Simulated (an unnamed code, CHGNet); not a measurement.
Polycrystal shear modulus (GPa) of solids drawn from the class of carbides, at two levels: the machine-learned potential CHGNet 0.3.0 (trained on PBE and PBE+U data), and PBE (unnamed code, plane waves, PAW).

| solid | CHGNet 0.3.0 | PBE | shift (%) |
|---|---|---|---|
| hexagonal WC | 61.6 | 283 | +359 |
| rock-salt NbC | 85.0 | 203 | +139 |
| rock-salt ZrC | 98.3 | 162 | +65 |
| rock-salt TaC | 55.2 | 219 | +297 |
| antifluorite Be2C | 30.9 | 230 | +644 |
| rock-salt HfC | 90.3 | 181 | +100 |
| rock-salt TiC | 87.5 | 179 | +105 |
| antifluorite Mg2C (high-pressure phase) | 74.7 | 78.5 | +5.1 |

The shifts run from +5.1 % to +644 %, with a median of +122 %.

Of 8 rows, PBE is the larger in 8 and the smaller in 0.

Database compounds that came out metallic weren't drawn.

The unnamed code's runs of these crystals have no spin polarisation.

Spin–orbit coupling is left out, also for the solids with elements from indium on (hexagonal WC, rock-salt TaC, rock-salt HfC); its size isn't shown.

Each level is taken at its own relaxed cell. The unnamed code's density-functional and Hartree–Fock values are scalar-relativistic unless marked +SOC, with PAW data made under PBE.
